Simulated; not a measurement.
C4H7F can be A, `C/C=C/CF`, or B, `FCC1CC1`.

Isolated molecules relaxed with PBE0-D4/def2-TZVP; ΔE leaves out vibrations. CBS: MP2 limit from def2 TZ/QZ plus the TZ coupled-cluster correction, frozen cores. Functionals use def2-TZVPP. B3LYP here is the variant with VWN-RPA as its local correlation; programs differ in this. One conformer a species, not always the lowest.

(1) Which is lower in electronic energy at CCSD(T)/CBS, and by how much? (Estimate.)

(2) Give E(B) − E(A) in kcal/mol with BLYP-D4, LDA (SPW92), B3LYP, CCSD(T)/def2-TZVPP, ωB97M-V, r2SCAN-D4, HF/def2-TZVPP. (Estimate.)

(3) Does the order hold for the free energy at 298.15 K (harmonic terms from PBE0-D4)? (Best estimate.)

Largest T1 diagnostic: 0.010.

Answers

(1) Computed: A, by 6.3 kcal/mol.

(2) The program gave: BLYP-D4 10.0, LDA (SPW92) 1.9, B3LYP 8.6, CCSD(T)/def2-TZVPP 6.0, ωB97M-V 4.8, r2SCAN-D4 5.0, HF/def2-TZVPP 8.9. None reverses the order clearly.

(3) The calculation gave: Yes: G(B) − G(A) = +7.9 kcal/mol, for one conformer each.

Leaving LDA and LC-ωPBE aside and taking each functional with its dispersion term where it has one, the values, not all of them listed here, spread over 7.6 kcal/mol, from PBE-QIDH to BLYP-D4. LDA lies −3.1 kcal/mol from PBE without D4. In def2-TZVPP, CCSD(T) changes the Hartree–Fock value by −2.9 kcal/mol (the triples alone add +0.2 kcal/mol) and MP2 changes it by −5.5 kcal/mol.

Wall times of runs on species here (12 atoms): LC-wPBE/def2-TZVPP single point, 2 s; r2SCAN-D4/def2-TZVPP single point (2 runs), 4.6 to 7 s each; wB97M-V/def2-TZVPP single point (2 runs), 9.5 to 12 s each; CCSD(T)/def2-TZVPP single point (2 runs), 2.9 to 3 min each. They ran on 4 threads of Arm Neoverse V1 (where recorded). Some hosts were shared, so the times are rough. The program was a development build.
